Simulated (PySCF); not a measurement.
# Telling isomers of C$_{5}$H$_{8}$O apart by NMR

PySCF 2.14 calculation with shielding tensors at PBE0/pcSseg-1 (GIAO) and coordinates at the GFN2-xTB level; one computed conformer, rapidly exchanging positions averaged, no solvent model, non-relativistic.

Chemical shifts δ = σref − σ; 1H (σ = 31.72 ppm), 13C (σ = 186.93 ppm) against TMS, all at this level. Where no couplings were computed, multiplicities follow the n + 1 count of equivalent neighbours, and m marks all less simple cases (inequivalent or close neighbours, rings, F or P nearby). Shifts are as computed. Against solution values, carbons near 30 ppm lie about +3 ppm off and those near 130 ppm about +5 ppm. Of 1211 compounds with measured shifts, 218 miss one by over three times the rms of a fit or turn the order of signals round; such compounds aren't used in these exercises.

(1) Tabulate the signals of `C=CC(=O)CC`, `CO[C@]12C[C@H]1C2`, `C1C[C@@H]2O[C@@H]2C1` and their relative energies.

(2) What is the quickest way to tell C=CC(=O)CC from CO[C@]12C[C@H]1C2?

(3) What is the quickest way to tell C=CC(=O)CC from C1C[C@@H]2O[C@@H]2C1?

(4) What is the quickest way to tell CO[C@]12C[C@H]1C2 from C1C[C@@H]2O[C@@H]2C1?

## Answers

(1) 
```json
{"SMILES": "C=CC(=O)CC", "carbon types": "1×C 1×CH 2×CH2 1×CH3", "δC": "202.5, 140.6, 136.9, 41.8, 9.7", "δH": "6.97 (m, 1H), 6.61 (m, 1H), 5.99 (m, 1H), 2.48 (q, 2H), 1.16 (t, 3H)", "E rel. (kcal/mol)": "0.0"}
{"SMILES": "CO[C@]12C[C@H]1C2", "carbon types": "1×C 1×CH 2×CH2 1×CH3", "δC": "62.2, 57.5, 33.4, 7.8", "δH": "3.75 (s, 3H), 2.24 (m, 1H), 1.65 (m, 2H), 0.51 (m, 2H)", "E rel. (kcal/mol)": "49.6"}
{"SMILES": "C1C[C@@H]2O[C@@H]2C1", "carbon types": "2×CH 3×CH2", "δC": "53.7, 30.6, 21.4", "δH": "3.05 (m, 2H), 1.98 (m, 2H), 1.55 (m, 1H), 1.40 (m, 1H), 1.31 (m, 2H)", "E rel. (kcal/mol)": "5.0"}
```

Energies are electronic energies at PBE0/pcSseg-1 on these geometries, without zero-point or thermal terms, each for the one conformer computed, which needn't be the lowest.

(2) Count the carbon signals: 5 against 4. The first has a ketone carbonyl carbon (C) at 202.5 ppm, the second a three-membered-ring carbon (C) at 57.5 ppm. Their most deshielded carbons lie at 202.5 and 62.2 ppm. In the proton spectra the most deshielded non-exchanging signals are 6.97 (m, 1H) and 3.75 (s, 3H).

(3) Count the carbon signals: 5 against 3. The first has a ketone carbonyl carbon (C) at 202.5 ppm, the second an epoxide ring carbon (CH) at 53.7 ppm. In the proton spectra the most deshielded non-exchanging signals are 6.97 (m, 1H) and 3.05 (m, 2H).

(4) Count the carbon signals: 4 against 3. The first has a methyl carbon bonded to O (CH3) at 62.2 ppm, the second an epoxide ring carbon (CH) at 53.7 ppm. In the proton spectra the most deshielded non-exchanging signals are 3.75 (s, 3H) and 3.05 (m, 2H).

Run times: 3 timed runs behind this (PBE0/pcSseg-1 NMR shielding; inputs of 14 atoms) took 10 to 13 s of wall time each, on one thread of Arm Neoverse V1 (where recorded). Some hosts were shared with other jobs.
